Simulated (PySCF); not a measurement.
Molfile (atoms numbered from 1):
```
C5H7O
     RDKit          3D

 13 12  0  0  0  0  0  0  0  0999 V2000
    2.0916    0.0485    0.1065 C   0  0  0  0  0  0  0  0  0  0  0  0
    0.8459   -0.1671    0.4853 C   0  0  0  0  0  0  0  0  0  0  0  0
   -0.3772    0.2225   -0.3823 C   0  0  1  0  0  0  0  0  0  0  0  0
   -1.5385   -0.7844   -0.2673 C   0  0  0  0  0  0  0  0  0  0  0  0
   -0.6310    1.4647    0.1788 C   0  0  0  0  0  0  0  0  0  0  0  0
   -0.7491    2.4321    0.7346 O   0  0  0  0  0  0  0  0  0  0  0  0
    2.3588    0.5624   -0.8030 H   0  0  0  0  0  0  0  0  0  0  0  0
    2.9136   -0.3220    0.6977 H   0  0  0  0  0  0  0  0  0  0  0  0
    0.5941   -0.6714    1.4058 H   0  0  0  0  0  0  0  0  0  0  0  0
   -0.0806    0.3297   -1.4346 H   0  0  0  0  0  0  0  0  0  0  0  0
   -1.9008   -0.8564    0.7544 H   0  0  0  0  0  0  0  0  0  0  0  0
   -2.3609   -0.4989   -0.9171 H   0  0  0  0  0  0  0  0  0  0  0  0
   -1.1704   -1.7592   -0.5764 H   0  0  0  0  0  0  0  0  0  0  0  0
  1  2  2  0
  2  3  1  0
  3  4  1  0
  3  5  1  0
  5  6  3  0
  1  7  1  0
  1  8  1  0
  2  9  1  0
  3 10  1  6
  4 11  1  0
  4 12  1  0
  4 13  1  0
M  CHG  1   6   1
M  END
```

Geometry: GFN2-xTB; GIAO shifts from PySCF 2.14.0 with density-fitted response routines, gas phase, non-relativistic, averaged over equivalent atoms.

At B3LYP/pcSseg-1 (137 basis functions, of the order of 30 core-seconds):
```tsv
atoms	δ (ppm)
C5	165.3
C1	154.9
C2	128.5
C3	26.2
C4	18.8
O6	375.2
H8	7.22
H7	7.00
H9	5.91
H10	4.71
H11/H12/H13	2.42
```

Shifts are taken against calculated references (same method and geometry level): ¹³C (181.92 ppm) and ¹H (31.83 ppm) against TMS; ¹⁷O (335.74 ppm) against H2O.

Problem. Predict the values at BHandHLYP/pcSseg-1 on the same geometry.

Solution. 
| atoms | δ at BHandHLYP/pcSseg-1 | change |
| --- | --- | --- |
| C5 | 168.0 | +2.7 |
| C1 | 155.6 | +0.7 |
| C2 | 127.0 | -1.5 |
| C3 | 23.2 | -3.0 |
| C4 | 17.4 | -1.4 |
| O6 | 372.5 | -2.7 |
| H8 | 7.28 | +0.06 |
| H7 | 7.03 | +0.03 |
| H9 | 5.90 | -0.01 |
| H10 | 4.59 | -0.12 |
| H11/H12/H13 | 2.44 | +0.02 |

Referencing at the same level of theory: ¹³C (σ = 186.58 ppm), ¹H (σ = 31.90 ppm) against TMS; ¹⁷O (σ = 336.30 ppm) against H2O.

The largest change is at C3 (allylic sp3 CH). Cost: 137 basis functions, of the order of 30 core-seconds. The order of the carbon signals is the same at both levels.

Unscaled 17O shifts of doubly bonded oxygen tend to come out too high, by tens of ppm or more. Experimental scales use liquid or dissolved standards, which lie at an offset from isolated H2O (liquid H2O: subtract about 36 ppm).
